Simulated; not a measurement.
in.yaml

```yaml
crystal:
  periodic: [false, false, false]
  atoms:
    - {symbol: Al, position_ang: [0.000000, 0.000000, -3.986000]}
    - {symbol: Al, position_ang: [0.000000, 0.000000, 3.986000]}
    - {symbol: H, position_ang: [0.000000, 0.000000, -5.560543]}
    - {symbol: H, position_ang: [0.000000, 0.000000, 5.560543]}
basis:
  gaussian: {orbitals: def2-SVP}
magnetization: {spin_polarized: true, initial_magnetization: 2}
correlation: {method: ccsdt, electrons: outside_noble_gas}
```

```sh
$ dft run in.yaml --threads 1 --pin off --events-out ev --progress --plain --max-ram 2393MiB
```

Output:

```
671 factors; integrals over basis functions are off by at most 1.6e-7 eV
mean field evaluation 1: about -13185.9107 eV, gradient 5.8e0 eV
mean field evaluation 2: about -13185.9130 eV, gradient 5.8e0 eV
mean field evaluation 4: about -13186.5362 eV, gradient 6.2e-1 eV
mean field evaluation 8: about -13186.5525 eV, gradient 3.4e-2 eV
mean field evaluation 16: about -13188.6062 eV, gradient 3.7e0 eV
mean field evaluation 32: about -13189.4073 eV, gradient 5.9e-4 eV
mean field evaluation 64: about -13186.5526 eV, gradient 7.2e-6 eV
mean field evaluation 96: about -13186.5526 eV, gradient 1.0e-4 eV
mean field evaluation 128: about -13189.4071 eV, gradient 5.8e-3 eV
mean field evaluation 160: about -13189.3963 eV, gradient 2.7e-1 eV
...
cycle   9  -3.23565976 eV  change    1.1e-5 eV  update   2.0e-4
cycle  10  -3.23583422 eV  change   -1.7e-4 eV  update   8.8e-5
cycle  11  -3.23581270 eV  change    2.2e-5 eV  update   4.1e-5
cycle  12  -3.23581492 eV  change   -2.2e-6 eV  update   1.9e-5
cycle  13  -3.23579474 eV  change    2.0e-5 eV  update   9.1e-6
cycle  14  -3.23578535 eV  change    9.4e-6 eV  update   4.0e-6
cycle  15  -3.23578476 eV  change    5.9e-7 eV  update   1.8e-6
cycle  16  -3.23578547 eV  change   -7.1e-7 eV  update   9.3e-7
cycle  17  -3.23578621 eV  change   -7.4e-7 eV  update   6.3e-7
cycle  18  -3.23578649 eV  change   -2.8e-7 eV  update   5.1e-7
Total energy: -13192.64301606 eV, -484.8206885454 hartree
```

Ran on 1 thread of Arm Neoverse N1, shared host: 39 s wall, 0.17 GiB peak host memory.
